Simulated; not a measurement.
System: CHO, net charge 0, doublet state. It need not be the lowest isomer of its formula. 
Structure (B3LYP-D3(BJ)/def2-TZVP minimum search):
```
C
O 1 1.1718
H 1 1.1249 2 124.43
```
Charge 0, spin multiplicity 2.

Basis-set convergence of Hartree-Fock and MP2 correlation energies (hartree) with the program. Valence correlation only, unless marked. UHF or UKS for open shells. No spin-orbit coupling. No relativistic terms.

```json
[
 {"basis": "aug-cc-pVDZ", "functions": "55", "E(HF)": "-113.26732", "E(corr, MP2)": "-0.30885"},
 {"basis": "aug-cc-pVTZ", "functions": "115", "E(HF)": "-113.29486", "E(corr, MP2)": "-0.37358"},
 {"basis": "aug-cc-pVQZ", "functions": "206", "E(HF)": "-113.30233", "E(corr, MP2)": "-0.39718"}
]
```

Extrapolating the two largest sets (X = 3 and 4) as X^-3: E(corr) = (64·(-0.39718) - 27·(-0.37358))/37 = -0.4144 Eh, an estimate of the basis-set limit. The largest set recovers 95.8 % of it, the smallest 74.5 %.
